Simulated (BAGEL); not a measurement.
**C3H3N (Z-propargylimine): B3LYP/6-31G(d) (density fitting with qzvpp-jkfit, spherical functions)**

Aim: the energy change on altering one bond length of C3H3N (Z-propargylimine) at B3LYP/6-31G* (density fitting with qzvpp-jkfit, spherical functions), from 2 runs. 

Program for the calculation: BAGEL 1.2.2.

3 further runs of the same task are left out: 1 that didn't finish, 2 set aside as unsound or not needed.

## 1. The structure to begin with

C3H3N: 7 atoms, total charge 0, spin state singlet. SMILES: `[H]/N=C\C#C`. Geometry: relaxed at GFN2-xTB.

Bond lengths: N2–C3 1.259 Å, C3–C4 1.422 Å, C4–C5 1.202 Å, H1–N2 1.020 Å, C3–H6 1.087 Å, C5–H7 1.050 Å. Angles: N2–C3–C4 126.8°, C3–C4–C5 175.8°, N2–C3–H6 117.4°, C4–C3–H6 115.8°, H1–N2–C3 115.0°, C4–C5–H7 178.0°.

## 2. A single-point energy at B3LYP/6-31G(d) (density fitting with qzvpp-jkfit, spherical functions)

dft.json

```json
{ "bagel" : [

{
  "title" : "molecule",
  "basis" : "6-31gs.json",
  "df_basis" : "qzvpp-jkfit",
  "angstrom" : "true",
  "geometry" : [
    { "atom" : "H", "xyz" : [       0.044290,      -1.954900,       0.282230 ] },
    { "atom" : "N", "xyz" : [       0.557780,      -1.395890,       0.963270 ] },
    { "atom" : "C", "xyz" : [       0.516640,      -0.152270,       0.769110 ] },
    { "atom" : "C", "xyz" : [      -0.160120,       0.524450,      -0.282190 ] },
    { "atom" : "C", "xyz" : [      -0.749600,       1.017120,      -1.206490 ] },
    { "atom" : "H", "xyz" : [       1.052150,       0.481380,       1.472140 ] },
    { "atom" : "H", "xyz" : [      -1.261140,       1.480120,      -1.998070 ] }
  ]
},

{
  "title" : "ks",
  "xc_func" : "b3lyp"
},

{
  "title" : "print",
  "file" : "orbitals.molden",
  "orbitals" : "true"
}

]}
```

The basis set 6-31G* is read from a file made from the Basis Set Exchange's data (not shown).

Started as:

```bash
BAGEL_NUM_THREADS=1 BAGEL dft.json > dft.out
```

What it wrote:

```text
* using 1 threads per process

  ===============================================================
  ===============================================================

  *** Geometry ***

  { "atom" : "H", "xyz" : [      0.083696,     -3.694226,      0.533337 ] },
  { "atom" : "N", "xyz" : [      1.054051,     -2.637850,      1.820316 ] },
  { "atom" : "C", "xyz" : [      0.976308,     -0.287749,      1.453407 ] },
  { "atom" : "C", "xyz" : [     -0.302583,      0.991067,     -0.533262 ] },
  { "atom" : "C", "xyz" : [     -1.416539,      1.922078,     -2.279936 ] },
  { "atom" : "H", "xyz" : [      1.988275,      0.909676,      2.781941 ] },
  { "atom" : "H", "xyz" : [     -2.383209,      2.797021,     -3.775805 ] },

  Number of auxiliary basis functions:      356

  Since a DF basis is specified, we compute 2- and 3-index integrals:
    o Being stored without compression. Storage requirement is 0.011 GB

  Number of basis functions:       62
  Number of electrons      :       28

    * METHOD: MOLECULE                             0.28

  *** Kohn-Sham DFT ***

    * Removing 11419 points whose weight is below 1.00e-10
    * Grid points: 92923

  === Nuclear Repulsion ===
    91.0099318609

       - DIIS with orbital gradients will be used.

  === KS iteration (b3lyp / 6-31gs.json) ===
      0       -146.78091463          0.17251217           0.49
      1       -119.55910589          0.18048842           0.48
      2       -133.80326570          0.21070728           0.54
      3       -162.16376883          0.11478722           0.56
      4       -168.62232218          0.07265324           0.54
      5       -170.64528363          0.02222123           0.52
      6       -170.58396688          0.02495383           0.54
      7       -170.74969413          0.00836613           0.44
      8       -170.76654246          0.00169470           0.60
      9       -170.76569208          0.00258902           0.60
     10       -170.76716249          0.00012244           0.50
     11       -170.76716554          0.00003473           0.47
     12       -170.76716583          0.00000854           0.55
     13       -170.76716585          0.00000070           0.46
     14       -170.76716585          0.00000056           0.46
     15       -170.76716585          0.00000015           0.43
     16       -170.76716585          0.00000012           0.47
     17       -170.76716585          0.00000004           0.51
     18       -170.76716585          0.00000002           0.47
     19       -170.76716585          0.00000000           0.47
    * SCF iteration converged.

    * Permanent dipole moment:
           (    0.400255,    -0.446989,     0.627133) a.u.

    * METHOD: KS                                  11.04

    * METHOD: PRINT                                0.01

  ===============================================================
```

Run time: 12 s. Hardware: 1 thread of Intel Xeon at 2.50GHz (Skylake/Cascade Lake), shared host; peak memory 0.28 GiB.

## 3. The distorted shape at the same level

dft.json

```json
{ "bagel": [

{
  "title": "molecule",
  "basis": "6-31gs.json",
  "df_basis": "qzvpp-jkfit",
  "angstrom": "true",
  "geometry": [
    { "atom": "H", "xyz": [      -0.598333,      -2.715294,      -0.561421 ] },
    { "atom": "N", "xyz": [      -0.084843,      -2.156284,       0.119619 ] },
    { "atom": "C", "xyz": [      -0.125983,      -0.912664,      -0.074541 ] },
    { "atom": "C", "xyz": [      -0.802743,      -0.235944,      -1.125841 ] },
    { "atom": "C", "xyz": [      -1.392223,       0.256726,      -2.050141 ] },
    { "atom": "H", "xyz": [       1.052150,       0.481380,       1.472140 ] },
    { "atom": "H", "xyz": [      -1.903763,       0.719726,      -2.841721 ] }
  ]
},

{ "title": "ks", "xc_func": "b3lyp" },

{ "title": "print", "file": "orbitals.molden", "orbitals": "true" }

]}
```

The basis set 6-31G* is read from a file made from the Basis Set Exchange's data (not shown).

Started as:

```bash
BAGEL_NUM_THREADS=1 BAGEL dft.json > dft.out
```

What it wrote:

```text
* using 1 threads per process

  ===============================================================
  ===============================================================

  *** Geometry ***

  { "atom" : "H", "xyz" : [     -1.130686,     -5.131162,     -1.060932 ] },
  { "atom" : "N", "xyz" : [     -0.160330,     -4.074786,      0.226047 ] },
  { "atom" : "C", "xyz" : [     -0.238073,     -1.724685,     -0.140862 ] },
  { "atom" : "C", "xyz" : [     -1.516964,     -0.445870,     -2.127531 ] },
  { "atom" : "C", "xyz" : [     -2.630920,      0.485142,     -3.874205 ] },
  { "atom" : "H", "xyz" : [      1.988275,      0.909676,      2.781941 ] },
  { "atom" : "H", "xyz" : [     -3.597591,      1.360085,     -5.370074 ] },

  Number of auxiliary basis functions:      356

  Since a DF basis is specified, we compute 2- and 3-index integrals:
    o Being stored without compression. Storage requirement is 0.011 GB

  Number of basis functions:       62
  Number of electrons      :       28

    * METHOD: MOLECULE                             0.29

  *** Kohn-Sham DFT ***

    * Removing 10440 points whose weight is below 1.00e-10
    * Grid points: 93902

  === Nuclear Repulsion ===
    87.9121881250

       - DIIS with orbital gradients will be used.

  === KS iteration (b3lyp / 6-31gs.json) ===
      0       -146.30299689          0.17082123           0.50
      1       -117.78922701          0.16875300           0.47
      2       -130.75632416          0.19689941           0.51
      3       -160.39436729          0.12421303           0.47
      4       -161.27959086          0.12000515           0.47
      5       -170.21717104          0.03232303           0.48
      6       -168.82296715          0.06950898           0.58
      7       -170.16886402          0.03150012           0.44
      8       -170.52154288          0.01377990           0.51
      9       -170.53121300          0.01716378           0.46
     10       -170.59819404          0.00272249           0.51
     11       -170.60116151          0.00142618           0.49
     12       -170.60193103          0.00066440           0.52
     13       -170.60204291          0.00015012           0.50
     14       -170.60205147          0.00003693           0.49
     15       -170.60205178          0.00001802           0.53
     16       -170.60205189          0.00000505           0.42
     17       -170.60205188          0.00000826           0.53
     18       -170.60205190          0.00000148           0.51
     19       -170.60205190          0.00000126           0.50
     20       -170.60205190          0.00000028           0.56
     21       -170.60205190          0.00000013           0.56
     22       -170.60205190          0.00000004           0.48
     23       -170.60205190          0.00000002           0.54
     24       -170.60205190          0.00000003           0.53
     25       -170.60205190          0.00000001           0.60
    * SCF iteration converged.

    * Permanent dipole moment:
           (    0.799760,     0.005350,     1.155653) a.u.

    * METHOD: KS                                  14.23

    * METHOD: PRINT                                0.01

  ===============================================================
```

Run time: 15 s. Hardware: 1 thread of Intel Xeon at 2.50GHz (Skylake/Cascade Lake), shared host; peak memory 0.28 GiB.

## 4. Results

Level: B3LYP/6-31G* (density fitting with qzvpp-jkfit, spherical functions).

| quantity | value |
| --- | --- |
| first shape: total energy | -170.76717 Eh |
| first shape: dipole moment | 2.21 D |
| first shape: HOMO energy | -7.38 eV |
| first shape: LUMO energy | -1.30 eV |
| first shape: HOMO–LUMO gap | 6.08 eV |
| distorted shape: total energy | -170.60205 Eh |
| distorted shape: dipole moment | 3.57 D |
| distorted shape: HOMO energy | -6.60 eV |
| distorted shape: LUMO energy | -3.30 eV |
| distorted shape: HOMO–LUMO gap | 3.30 eV |
| energy change with the C3–H6 bond stretched from 1.087 to 2.392 Å | 4.493 eV |

In words: One bond (distorted shape) is far stretched, which a spin-restricted single reference describes badly; a broken-symmetry solution may lie lower. With the C3–H6 bond stretched from 1.087 to 2.392 Å the energy rises by 4.49 eV (104 kcal/mol). The first shape isn't relaxed at this level, so the change isn't measured from a minimum. A restricted reference can't describe the breaking bond well at this length.
